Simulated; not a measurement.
Stretching the N1–H2 bond in NH2 (SMILES [NH2]) (multiplicity 2 held, fragments rigid). Energies count from the point at 1.028 Å.
Geometry at that point (charge 0, multiplicity 2):
```tsv
atom	x (Å)	y (Å)	z (Å)
N	-0.0006	0.1419	0.0000
H	-0.8040	-0.5001	0.0000
H	0.8084	-0.4930	0.0000
```

U- levels take the lowest unrestricted solution at each point, which mixes spins at long bonds. Active spaces are followed from a long bond inwards. Full CI gives the lowest state of the spin. Levels need not reach the same state.

Cores are frozen in the correlated methods.

Run with Gaussian orbitals. Each number belongs to the level named beside it.

Energies in eV.

```csv
R (Å),U-MP2/cc-pVDZ,U-CCSD/cc-pVDZ,"CASSCF(3,3)/cc-pVDZ","FIC-MRCISD on CASSCF(3,3)/cc-pVDZ",FCI/cc-pVDZ
0.823,1.50,1.53,1.54,1.54,1.55
0.926,0.31,0.32,0.33,0.33,0.33
1.028,0.00,0.00,0.00,0.00,0.00
1.131,0.17,0.14,0.12,0.14,0.13
1.234,0.57,0.52,0.46,0.50,0.50
1.388,1.46,1.25,1.11,1.21,1.20
1.543,2.54,1.99,1.75,1.91,1.91
1.800,3.41,2.98,2.55,2.82,2.83
2.057,3.68,3.53,3.00,3.36,3.38
2.365,3.79,3.75,3.24,3.65,3.69
2.777,3.82,3.82,3.34,3.77,3.82
3.291,3.84,3.83,3.37,3.81,3.86
```

Doubts at one or more of the structures used: a spin-contaminated determinant (U-MP2/cc-pVDZ, U-CCSD/cc-pVDZ); T1 above 0.05 (U-CCSD/cc-pVDZ).
